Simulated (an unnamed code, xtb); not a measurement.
Relative energy of two isomers of CH3BSi+

We compare I, the doublet with the links of `[H]/[Si+]=C/[BH]`, with II, the doublet with the links of `[H]/[Si+]=C\[BH]`. Both are isolated ions in the gas phase, relaxed with PBE0-D3(BJ)/def2-SVP; the shapes shown needn't be the lowest conformers.

I (Å):

```xyz
6

C     0.2127    2.0053   -0.4763
B     0.4152    0.6569   -0.1058
Si    0.0527    2.5254   -2.1535
H     0.5846   -0.4871    0.1645
H    -0.1604    3.9736   -2.4699
H     0.1474    2.7922    0.2964
```

II (Å):

```yaml
atoms:
  - { symbol: C, position_ang: [-0.1663, 1.6690, -1.5092] }
  - { symbol: B, position_ang: [0.4284, 0.9347, -0.4619] }
  - { symbol: Si, position_ang: [-0.1175, 3.3707, -1.0477] }
  - { symbol: H, position_ang: [0.9472, 0.4326, 0.4814] }
  - { symbol: H, position_ang: [-0.5978, 1.3221, -2.4565] }
  - { symbol: H, position_ang: [0.4885, 3.7686, 0.2632] }
```

Quicker runs give these differences E(II) − E(I): GFN2-xTB −3.2 kJ/mol; HF/STO-3G −2.9 kJ/mol (at GFN2-xTB geometries); r2SCAN-D4/def2-SVP −2.8 kJ/mol (at GFN2-xTB geometries).

**Question.** Estimate E(II) − E(I) at the level CCSD(T)/def2-TZVP.

**Answer.** Calculated at CCSD(T)/def2-TZVP: E(II) − E(I) = −8.7 kJ/mol, so structure II lies lower.

Level by level:

```
               level              geometry  E(II) − E(I) (kJ/mol)  departure from the last row (kJ/mol)  job, with rough time for the two
            GFN2-xTB              GFN2-xTB                    −3.2                                  +5.4                      optimisation
           HF/STO-3G              GFN2-xTB                    −2.9                                  +5.7              single point, 0.34 s
  r2SCAN-D4/def2-SVP              GFN2-xTB                    −2.8                                  +5.9               single point, 5.5 s
PBE0-D3(BJ)/def2-SVP  PBE0-D3(BJ)/def2-SVP                    −6.8                                  +1.9                optimisation, 51 s
        HF/def2-TZVP  PBE0-D3(BJ)/def2-SVP                    +1.7                                 +10.3           part of the CCSD(T) run
       MP2/def2-TZVP  PBE0-D3(BJ)/def2-SVP                    −7.0                                  +1.7           part of the CCSD(T) run
   CCSD(T)/def2-TZVP  PBE0-D3(BJ)/def2-SVP                    −8.7                                                      single point, 45 s
```

As drawn, both hold the same kinds of bond in the same numbers.

HF/def2-TZVP finds them nearly level. The largest departure from CCSD(T)/def2-TZVP is that of HF/def2-TZVP, 10.3 kJ/mol.

With harmonic frequencies from PBE0-D3(BJ)/def2-SVP (ideal gas, rigid rotor, one conformer each, 298.15 K, 1 atm): on the last row, ΔE + ΔZPE = −7.7, ΔH = −7.9, ΔG = −7.6 kJ/mol.

Open shells are spin-unrestricted. The correlated steps freeze 7 core orbitals. Programs: unnamed code, xtb 6.7.1; the last row on 1 thread of Arm Neoverse V1 on a shared host.
